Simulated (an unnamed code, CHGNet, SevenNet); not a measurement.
## How the formation enthalpy of CsCl-type CsAu moves with the method

No measured value is used here.

| level (code) | value (eV/atom) |
|---|---|
| CHGNet 0.3.0 (CHGNet) | -0.273 |
| SevenNet-0 (SevenNet) | … |
| SevenNet-l3i5 (SevenNet) | -0.309 |
| PBEsol (unnamed code) | -0.171 |
| r²SCAN (unnamed code) | -0.359 |

Some entries are withheld; supply them.


- SevenNet-0 (SevenNet), value (eV/atom): -0.324

Density-functional levels without +SOC have no spin–orbit coupling, which shifts binding energies of heavy elements. CHGNet 0.3.0: the energies of CHGNet 0.3.0 hold corrections fitted to measured formation enthalpies. Each level is taken at its own relaxed cell. The unnamed code's density-functional and Hartree–Fock values are scalar-relativistic unless marked +SOC, with PAW data made under PBE.

Machine-learned potentials (CHGNet 0.3.0, SevenNet-0, SevenNet-l3i5) are trained on DFT data, which may include these solids.

The unnamed code is a program for electronic structure.
